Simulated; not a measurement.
`CCC(C)(C)O` and `CC(C)(O)F` differ in one atom or group.

PBE0-D4/def2-TZVP geometries, multiplicity 1. Each molecule was computed in one conformer, which needn't be the lowest.

```
                                      property  `CCC(C)(C)O`
size of the dipole moment (PBE/def2-TZVPP) / D          1.36
            LUMO energy (PBE0/def2-TZVPP) / eV          0.92
         HOMO energy (ωB97M-V/def2-TZVPP) / eV        -10.19
            HOMO energy (PBE0/def2-TZVPP) / eV         -7.73
       HOMO–LUMO gap (ωB97M-V/def2-TZVPP) / eV         12.51
          HOMO–LUMO gap (PBE0/def2-TZVPP) / eV          8.65
```

What does the change do to each property? (Best estimate.)

The program gave:
```tsv
property	`CC(C)(O)F`	shift
size of the dipole moment (PBE/def2-TZVPP) / D	1.80	0.44
LUMO energy (PBE0/def2-TZVPP) / eV	0.91	-0.01
HOMO energy (ωB97M-V/def2-TZVPP) / eV	-11.25	-1.06
HOMO energy (PBE0/def2-TZVPP) / eV	-8.79	-1.06
HOMO–LUMO gap (ωB97M-V/def2-TZVPP) / eV	13.57	1.06
HOMO–LUMO gap (PBE0/def2-TZVPP) / eV	9.71	1.06
```

Dipoles are sizes alone; their direction can turn.

Positive LUMOs are unbound, so they and the gaps depend on the basis.

Wall times of runs on species here (12 to 18 atoms): PBE0-D4/def2-TZVPP single point (2 runs), 1.9 to 2.7 s each on 2 to 4 threads, plus one NVIDIA H100 GPU for one of the runs; PBE0-D4/def2-TZVP vibrational analysis, 2.4 min on 4 threads. They ran on AMD EPYC 7R13 or Arm Neoverse V1. The hosts and some GPUs were shared, so the times are rough. The program was a development build.
